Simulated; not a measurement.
Input file for the program: R-wB97X-V/def2-TZVPPD on H2S (SMILES S) with ghost functions, monomers drawn apart or pushed together. Files ending in .json are basis or fitting sets from the Basis Set Exchange.

Input:
```yaml
crystal:
  periodic: [false, false, false]
  atoms:
    - {symbol: S, position_ang: [-0.31625139, 0.11783703, -0.45729565]}
    - {symbol: H, position_ang: [-0.22977986, 1.43462952, -0.20979202]}
    - {symbol: H, position_ang: [0.59313329, -0.17891188, 0.48813437]}
basis:
  gaussian:
    orbitals: def2-TZVPPD.json
    ghost_atoms:
      - {symbol: C, position_ang: [-0.42901931, -1.15841550, 5.38668219]}
      - {symbol: Cl, position_ang: [1.36123694, -1.09054325, 5.22542965]}
      - {symbol: H, position_ang: [-0.86034398, -0.92335686, 4.41799611]}
      - {symbol: H, position_ang: [-0.70082158, -2.16178313, 5.69942784]}
      - {symbol: H, position_ang: [-0.72721650, -0.42898094, 6.13330378]}
hamiltonian:
  xc: {name: wB97X-V}
scf: {lower_state_search: off}
```

The head of its log:

```
WARN dft: RAYON_NUM_THREADS=1 ignored (pool sized by the plan → 1); use --threads N
Functional definition: wB97X-V
these checks for a lower state are left out or cut short: stability, starts, cluster_reference, orbital_swaps, neighbouring_geometries, increment
integrals: 0.17 GiB planned
1092 factors; their error is unknown
integrals: 0.20 GiB planned
287 factors; integrals over basis functions are off by at most 4.1e-5 eV
mean field: 1.18 GiB planned
mean field evaluation 1: about -10866.2936 eV, gradient 1.0e1 eV
mean field evaluation 2: about -10866.5972 eV, gradient 6.5e0 eV
```

### Question
Predict the final total energy.

### Answer
-399.3436 hartree.
